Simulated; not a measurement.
From input file to script: C5H8O, SMILES C/C=C(/C)C=O.

```yaml
crystal:
  periodic: [false, false, false]
  atoms:
    - { symbol: C, position_ang: [1.9809, -0.3478, 0.2134] }
    - { symbol: C, position_ang: [0.5425, -0.7528, 0.0973] }
    - { symbol: C, position_ang: [-0.4944, 0.1018, -0.0242] }
    - { symbol: C, position_ang: [-1.8771, -0.4721, -0.1706] }
    - { symbol: C, position_ang: [-0.3554, 1.578, -0.0994] }
    - { symbol: O, position_ang: [0.7494, 2.1626, 0.0509] }
    - { symbol: H, position_ang: [2.1351, 0.2649, 1.1262] }
    - { symbol: H, position_ang: [2.6165, -1.2546, 0.2939] }
    - { symbol: H, position_ang: [2.2956, 0.2165, -0.6895] }
    - { symbol: H, position_ang: [0.3419, -1.8185, 0.1104] }
    - { symbol: H, position_ang: [-2.0368, -0.7897, -1.2223] }
    - { symbol: H, position_ang: [-2.013, -1.3489, 0.4988] }
    - { symbol: H, position_ang: [-2.6511, 0.2779, 0.0982] }
    - { symbol: H, position_ang: [-1.234, 2.1828, -0.283] }
basis:
  gaussian:
    orbitals: STO-3G
hamiltonian:
  xc: pbe
output:
  orbitals: {}
```

`c5h8o_energy.py`
```python
'''Single point of C5H8O.'''

from dataclasses import dataclass
from pathlib import Path
import json

import dft


@dataclass
class RunConfig:
    basis: str = 'STO-3G'
    functional: str = 'PBE'


cfg = RunConfig()

GEOMETRY = '''
C     1.98090   -0.34780    0.21340
C     0.54250   -0.75280    0.09730
C    -0.49440    0.10180   -0.02420
C    -1.87710   -0.47210   -0.17060
C    -0.35540    1.57800   -0.09940
O     0.74940    2.16260    0.05090
H     2.13510    0.26490    1.12620
H     2.61650   -1.25460    0.29390
H     2.29560    0.21650   -0.68950
H     0.34190   -1.81850    0.11040
H    -2.03680   -0.78970   -1.22230
H    -2.01300   -1.34890    0.49880
H    -2.65110    0.27790    0.09820
H    -1.23400    2.18280   -0.28300
'''


def main() -> None:
    geometry = dft.Crystal.molecule()
    for line in GEOMETRY.strip().splitlines():
        symbol, *xyz = line.split()
        geometry = geometry.atom(symbol, [float(v) for v in xyz])

    job = (
        geometry.calculation()
        .basis(gaussian=cfg.basis)
        .functional(cfg.functional)
        .orbitals()
    )
    out = job.run(threads=1, backend='cpu', runs_dir='runs')
    rep = out.report

    for key in ('converged', 'free_energy_ev', 'reference_energy_ev', 'n_frozen', 'n_occupied', 'n_virtual'):
        print(f'{key:22s} {rep[key]}')

    field = rep['mean_field']
    print('<S^2> =', round(abs(field['state']['spin_squared']), 4), ' relativity:', field['relativity'])
    print('passes:', field['passes'])
    if 'symmetry' in field:
        print('occupied orbitals by irrep:', field['symmetry']['occupied'])

    lines = Path(rep['orbitals_path']).read_text().splitlines()
    field_of = lambda key: [line.split('=')[1].strip() for line in lines if line.startswith(key)]
    orbitals = [(27.211386 * float(e), s, float(n)) for e, s, n in zip(field_of('Ene='), field_of('Spin='), field_of('Occup='))]
    homo = max(e for e, _, n in orbitals if n > 0.5)
    lumo = min(e for e, _, n in orbitals if n < 0.5)
    for e, spin, n in sorted(orbitals):
        if homo - 10 < e < lumo + 5:
            print(f'{spin:6s} {e:10.3f} eV  occupation {n:.0f}')
    with open('c5h8o.json', 'w') as handle:
        json.dump({k: rep[k] for k in ('free_energy_ev', 'reference_energy_ev', 'n_occupied', 'n_virtual')}, handle, indent=1)


if __name__ == '__main__':
    main()
```

Output of `python c5h8o_energy.py`:
```text
converged              True
free_energy_ev         -7259.478133868743
reference_energy_ev    -7259.478133868743
n_frozen               0
n_occupied             [23, 23]
n_virtual              [15, 15]
<S^2> = 0.0  relativity: none
passes: {'evaluations': 14, 'products': 10}
occupied orbitals by irrep: [{'A': 23}, {'A': 23}]
Alpha     -11.706 eV  occupation 2
Alpha      -9.803 eV  occupation 2
Alpha      -9.395 eV  occupation 2
Alpha      -9.361 eV  occupation 2
Alpha      -8.853 eV  occupation 2
Alpha      -8.482 eV  occupation 2
Alpha      -7.522 eV  occupation 2
Alpha      -7.367 eV  occupation 2
Alpha      -6.857 eV  occupation 2
Alpha      -6.588 eV  occupation 2
Alpha      -4.128 eV  occupation 2
Alpha      -2.028 eV  occupation 2
Alpha       0.225 eV  occupation 0
Alpha       3.471 eV  occupation 0
```

Reading the output:
- These settings explore the input space; basis and method may be short of convergence.
- The geometry is a force-field or estimated start, not a minimum of this method, and the basis set is short of its limit.
- Alpha marks a spatial orbital of a restricted run, filled by both spins.
- Levels such as HOMO and LUMO are orbital energies: with these approximate functionals they aren't the ionisation energy and electron affinity, and their gap isn't the fundamental gap.
- It ran for 1.8 s on 1 thread of Arm Neoverse V2, on a shared host, peak memory 0.15 GiB.

(A comment or docstring line of the script was reworded after the run, the code is as it ran; lines on the test bed's own set-up are left out of the output.)
